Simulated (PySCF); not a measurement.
Consider `O=S(=O)(O)CF` (CH3FO3S). Coordinates in Å; atoms count from 1 in this order:
```
O    -0.7625   -1.3200   -1.0070
S    -0.5235   -0.5294    0.1868
O    -0.6069   -1.0637    1.5207
O    -1.4980    0.7617    0.1150
C     1.0979    0.2274   -0.0351
F     1.3956    1.0507    0.9848
H    -1.9416    0.7387   -0.7474
H     1.0742    0.7621   -0.9973
H     1.7972   -0.6236   -0.0830
```

Level of theory: B3LYP-D3(BJ)/def2-TZVP single points in PySCF, grid level 2; every species was optimised with PBE0-D3(BJ)/def2-SVP. Zero-point and thermal terms (298.15 K, 1 bar) come from unscaled GFN2-xTB harmonic frequencies, with soft modes damped to free rotors in the entropy. These were taken at the GFN2-xTB minima.

(1) Rank these bonds by dissociation enthalpy, weakest first.
A. S2–O4
B. C5–F6
C. C5–H
D. S2–C5

(2) For S2–C5, what are ΔE (electronic) and ΔG(298 K) of the homolysis?

Results:

(1) D (272 kJ/mol), A (339 kJ/mol), C (410 kJ/mol), B (438 kJ/mol).

(2) ΔE = 287 and ΔG = 216 kJ/mol, beside ΔH = 272 kJ/mol. The radicals are `[O][S@](=O)O` and `[CH2]F`.

Note: radicals beside a multiple bond are drawn in one resonance form, and their spin spreads.

Time and hardware: the PySCF run behind this (9 atoms in its input) took 15 min of wall time on one thread of Intel Xeon at 2.5 GHz, with a peak memory of 0.63 GiB. The host was shared with other jobs, which can slow a run.
